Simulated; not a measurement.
# Solid iodine

The numbers are results of dielectric-dependent PBE hybrid (plane waves, PAW), not measurements.

Settings: plane-wave cutoff 460 eV, 6×6×4 k mesh (along the axes of the cell as run), Fermi–Dirac smearing 0.01 eV, exact-exchange fraction 0.106 as found, scalar-relativistic PAW data made under PBE.

Cell (measured lattice):

```cif
data_I4
_chemical_formula_sum 'I4'
_space_group_name_H-M_alt 'P 1'
_space_group_IT_number 1
_cell_length_a 4.34604
_cell_length_b 4.34604
_cell_length_c 9.82380
_cell_angle_alpha 90.000
_cell_angle_beta 90.000
_cell_angle_gamma 113.232
loop_
_space_group_symop_operation_xyz
  'x, y, z'
loop_
_atom_site_label
_atom_site_type_symbol
_atom_site_fract_x
_atom_site_fract_y
_atom_site_fract_z
_atom_site_occupancy
I1 I 0.84515 0.84515 0.88250 1
I2 I 0.65485 0.65485 0.38250 1
I3 I 0.34515 0.34515 0.61750 1
I4 I 0.15485 0.15485 0.11750 1
```

```yaml
band_gap: 1.71 eV
smallest_direct_gap_on_the_k_points_sampled: 1.96 eV
```

Note: cell and atoms aren't relaxed at this level (largest force component 0.10 eV/Å, pressure 0.4 GPa).

Spin–orbit coupling is not included; with these elements it can move the gap by several tenths of an eV or more.

The computed numbers hold no vibrational or temperature effects.

Computing time: roughly 11 core-minutes.

The program is an electronic-structure code.
